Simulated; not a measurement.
System: cubic perovskite CsSnBr3. Method: r²SCAN (PAW).

Numerical settings: plane-wave cutoff 560 eV, 6×6×6 k mesh, Fermi–Dirac smearing 0.01 eV, scalar-relativistic PAW data made under PBE.

Energies at three volumes about the minimum:

| V (Å³/atom) | E − E_lowest (meV/atom) |
|---|---|
| 38.819 | 1.13 |
| 39.611 | 0.00 |
| 40.403 | 1.05 |

Fit a parabola by hand: where is the minimum, what lattice constant follows, and what is the bulk modulus?

Slopes: (0.00 − 1.13)/(39.611 − 38.819) = -1.427 and (1.05 − 0.00)/(40.403 − 39.611) = 1.326 meV/Å³. Curvature E″ = 2 × (1.326 − (-1.427))/(40.403 − 38.819) = 3.476 meV/Å⁶. From the middle of the first interval, the slope vanishes at V0 = 39.2150 − (-1.427)/3.476 = 39.626 Å³/atom. B = V0 E″ = 39.626 × 3.476 meV/Å³ × 0.1602 GPa per meV/Å³ = 22.1 GPa. With 5 atoms in the cube, a = (5 × 39.626)^(1/3) = 5.830 Å. The full Birch–Murnaghan fit to all volumes gives V0 = 39.610 Å³/atom and B0 = 22.0 GPa.

Note: the relaxation could not lower the start's symmetry, so the cell can be a saddle point above a distorted one.
